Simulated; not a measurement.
One elementary step

Start structure (N2H5, doublet), relaxed at PBE0-D4/def2-TZVP:

```xyz
7
angstrom
H 0.0493 0.0691 -0.5924
N -0.1269 0.3088 -1.5646
N -0.0024 -0.2595 1.6533
H -0.0686 -0.5496 -2.0988
H 0.6403 0.8944 -1.8713
H 0.1080 0.4847 2.3505
H -0.6000 -0.9480 2.1233
```

The step: NH₂ + NH₃ → NH₂ + NH₃; bonds formed: H1–N3; bonds broken: H1–N2. Basis: def2-TZVPP and def2-QZVPP; cores frozen in the correlated methods; orbitals are unrestricted. Extrapolation: Hartree–Fock as exp(−7.88 √X), correlation as X^−2.97. Energies below are by CCSD(T) at an estimated basis limit (MP2 extrapolated from triple and quadruple zeta, plus CCSD(T) − MP2 in triple zeta).

(1) What are the electronic barrier and the energy of the step, from the start structure to the end structure? (Judge from chemistry; the value comes from the calculation.)

T1 diagnostic: at most 0.021. ⟨S²⟩ of the unrestricted Hartree–Fock references: 0.76 to 0.80 (a pure state has 0.75). The unrestricted reference is spin-contaminated, which hurts MP2 most. The start structure is not quite a true minimum (one mode of 54i cm⁻¹). The end structure is not quite a true minimum (one mode of 53i cm⁻¹).

Results:

(1) The calculation gives: Barrier 58.9 kJ/mol; step energy 0.0 kJ/mol (both ends alike: a degenerate step); reverse barrier, their difference, 58.9 kJ/mol. Barrier and step energy count from the start structure, the reverse barrier from the end structure.

The saddle point: One imaginary mode of 1592i cm⁻¹.
```tsv
pair	start (Å)	saddle (Å)	end (Å)
H1–N3	2.27	1.24	1.02
H1–N2	1.02	1.24	2.27
```

Zero-point energy (harmonic, PBE0-D4): ZPE is 146.0 kJ/mol at the start and 141.4 kJ/mol at the saddle, so the barrier goes from 58.9 to 54.3 kJ/mol.

For scale, one of the runs: CCSD(T)/def2-TZVPP, 132 basis functions, launched by `dft run in.yaml --threads 2 --pin off --events-out ev --progress --plain --max-ram 4352MiB`. Hardware: 2 CPU threads of an Arm Neoverse V2, shared host. Wall time 22 s; peak host memory 1.6 GiB.
